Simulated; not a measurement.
Ideal-gas functions of `[NH2][Mg][F]` at 600 K and 1 bar, from a frequency run at PBE0-D4/def2-TZVP.

Molar mass 59.33 g/mol, point group C2v (symmetry number 2), electronic degeneracy 1, moments of inertia 1.331, 120.083, 121.414 u Å². Harmonic wavenumbers (cm⁻¹, unscaled): 143, 156, 280, 544, 559, 846, 1558, 3589, 3670.

Use S(trans) = R[1.5 ln M + 2.5 ln T − 1.1517]; rotational temperatures θ = 24.2544 K / I; S(rot) = R[ln(√π/σ · √(T³/θAθBθC)) + 1.5]; for each mode x = 1.438777 ν̃/T, S = R[x/(eˣ − 1) − ln(1 − e⁻ˣ)] and H = RT x/(eˣ − 1); 1 cm⁻¹ = 0.0119627 kJ/mol; R = 8.31446 J/(mol·K).

Problem. By hand: the entropy, in J/(mol·K).

Solution. Translation 174.3. Rotation: θ = 18.2227, 0.202, 0.1998 K, giving 92.5. Vibration, mode by mode: 17.25, 16.54, 11.78, 6.67, 6.47, 3.73, 0.96, 0.01, 0.01, in all 63.4. Electronic 0.0. Sum 330.2 J/(mol·K).

Problem. By hand: H − E and G − E in kJ/mol, counted from the electronic energy.

Solution. Zero-point energy ½ × 11345 × 0.0119627 = 67.9; thermal vibration 18.6; translation, rotation and pV give 4 RT = 20.0. H − E = 106.5 kJ/mol, and G − E = 106.5 − 600 × 330.2/1000 = -91.6 kJ/mol.

Vibration gives 19 % of the entropy, 17.3 J/(mol·K) of it from the mode under 150 cm⁻¹: soft modes count most, and the harmonic formula is weakest for them. The sum counts one conformer and one mirror image; others add a mixing term.

Wall times of runs on this molecule (5 atoms): PBE0-D4/def2-TZVP relaxation, 7.5 s; PBE0-D4/def2-TZVP vibrational analysis, 15 s. They ran on 2 threads (processor not recorded). The program was a development build.
